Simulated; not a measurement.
Input for the program: R-CCSD(T)/aug-cc-pV(D+d)Z on CH6Si (SMILES C[SiH3]) with ghost functions. Files ending in .json are basis or fitting sets from the Basis Set Exchange.

Input:
```yaml
crystal:
  periodic: [false, false, false]
  atoms:
    - {symbol: C, position_ang: [-1.41403313, -0.52140670, 3.72084854]}
    - {symbol: Si, position_ang: [0.37569988, -0.05372470, 3.43322321]}
    - {symbol: H, position_ang: [-1.48765797, -1.50302828, 4.19279357]}
    - {symbol: H, position_ang: [-1.94880112, -0.55160050, 2.77167484]}
    - {symbol: H, position_ang: [-1.90455939, 0.20344069, 4.37329635]}
    - {symbol: H, position_ang: [1.11370235, -0.00860146, 4.72218568]}
    - {symbol: H, position_ang: [0.49657200, 1.28411214, 2.80366812]}
    - {symbol: H, position_ang: [1.06377708, -1.03762283, 2.56147042]}
basis:
  gaussian:
    orbitals: aug-cc-pV_D+d_Z.json
    ghost_atoms:
      - {symbol: C, position_ang: [0.17191962, 0.23390376, -0.28015803]}
      - {symbol: O, position_ang: [-0.81601692, -0.03472223, 0.34573301]}
      - {symbol: H, position_ang: [1.15052900, 0.38757413, 0.21128807]}
      - {symbol: H, position_ang: [0.15313179, 0.34125618, -1.38118745]}
magnetization: {spin_polarized: false}
correlation: {method: ccsd_t, electrons: outside_noble_gas}
scf: {lower_state_search: off}
```

The log:

```
Functional definition: HF
[...]
these checks for a lower state are left out or cut short: stability, starts, cluster_reference, orbital_swaps, neighbouring_geometries, increment
integrals: 0.57 GiB planned
1508 factors; integrals over basis functions are off by at most 1.1e-3 eV
mean field: 0.44 GiB planned
mean field evaluation 1: about -8985.9286 eV, gradient 2.6e1 eV
mean field evaluation 2: about -8985.9285 eV, gradient 2.6e1 eV
mean field evaluation 4: about -8987.9229 eV, gradient 2.3e0 eV
mean field evaluation 8: about -8987.9485 eV, gradient 3.0e-4 eV
mean field -8987.94852489 eV, -330.3010160393 hartree, gradient 1.0e-6 eV, S^2 0.000000; 0 other end points of the search recorded, 0 dependent functions left out
6 core orbitals not correlated
reference -8987.94852489 eV, -330.3010160393 hartree; 7, 7 occupied and 160, 160 virtual orbitals, 1508 factors
second order -7.36400707 eV of doubles, -0.00000000 eV of singles
coupled cluster: 1.63 GiB planned
cycle   1  -8.22868504 eV  change   -8.6e-1 eV  update   6.5e-2
cycle   2  -8.53072400 eV  change   -3.0e-1 eV  update   2.1e-2
cycle   3  -8.54924309 eV  change   -1.9e-2 eV  update   5.3e-3
cycle   4  -8.54794821 eV  change    1.3e-3 eV  update   1.8e-3
cycle   5  -8.54758902 eV  change    3.6e-4 eV  update   5.4e-4
cycle   6  -8.54754321 eV  change    4.6e-5 eV  update   1.6e-4
cycle   7  -8.54754461 eV  change   -1.4e-6 eV  update   4.6e-5
cycle   8  -8.54754856 eV  change   -4.0e-6 eV  update   1.5e-5
perturbative correction -0.22872324 eV, -0.0084054241 hartree
Total energy: -8996.72479669 eV, -330.6235380791 hartree
Checks for a lower state left out: stability, starts, cluster_reference, orbital_swaps, neighbouring_geometries, increment
```

Self-consistency was reached.

Cost: very roughly 22 core-seconds.
